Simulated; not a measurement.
Input for the program: U-r2SCAN/cc-pV(T+d)Z on ClHO (SMILES OCl), a point of a bond scan (R = 1.361 Å). Files ending in .json are basis or fitting sets from the Basis Set Exchange.

Input:
```yaml
crystal:
  periodic: [false, false, false]
  atoms:
    - {symbol: O, position_ang: [-1.01727942, 0.43040476, 0.00000000]}
    - {symbol: Cl, position_ang: [0.25309752, -0.05856805, 0.00000000]}
    - {symbol: H, position_ang: [-1.56352451, -0.36944682, 0.00000000]}
basis:
  gaussian:
    orbitals: cc-pV_T+d_Z.json
hamiltonian:
  xc: {name: r2SCAN}
magnetization: {spin_polarized: true, initial_magnetization: 0}
```

The head of its log:

```
WARN dft: RAYON_NUM_THREADS=1 ignored (pool sized by the plan → 1); use --threads N
Functional definition: r2SCAN
integrals: 0.02 GiB planned
544 factors; their error is unknown
mean field: 0.22 GiB planned
mean field evaluation 1: about -14578.2699 eV, gradient 3.2e1 eV
mean field evaluation 2: about -14573.4130 eV, gradient 4.9e1 eV
```

Problem. Predict the final total energy.

Solution. -535.8452 hartree.
